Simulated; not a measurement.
Basis-set extrapolation for `CCCNC` (PBE0-D4/def2-TZVP geometry, frozen core). Multiplicity 1, RHF reference.

```
                      def2-TZVPP   def2-QZVPP
                 HF  -212.394749  -212.405135
    MP2 correlation    -0.925078    -0.984129
CCSD(T) correlation    -1.017581      not run
```

Energies in hartree. Use E(X) = E(∞) + A·exp(−7.88·√X) for Hartree–Fock and E(X) = E(∞) + B·X^(−2.97) for correlation, with X = 3 and 4, and add CCSD(T) minus MP2 of the smaller set to the MP2 limit.

Q: What is the CCSD(T) energy at the basis-set limit?

A: HF limit: -212.405135 + (-0.010386) × 0.13774 = -212.40657. MP2 limit: -0.984129 + (-0.059051) × 0.74074 = -1.02787. Higher-order term: -1.017581 − (-0.925078) = -0.09250. Total: -213.52694 hartree, 300.9 kJ/mol below CCSD(T)/def2-TZVPP.

Wall times of runs on this molecule (16 atoms): PBE0-D4/def2-TZVPP single point, 3.2 s; CCSD(T)/def2-TZVPP single point, 5.9 min. They ran on 4 threads of Intel Xeon Platinum 8581C. The hosts were shared, so the times are rough. The program was a development build.
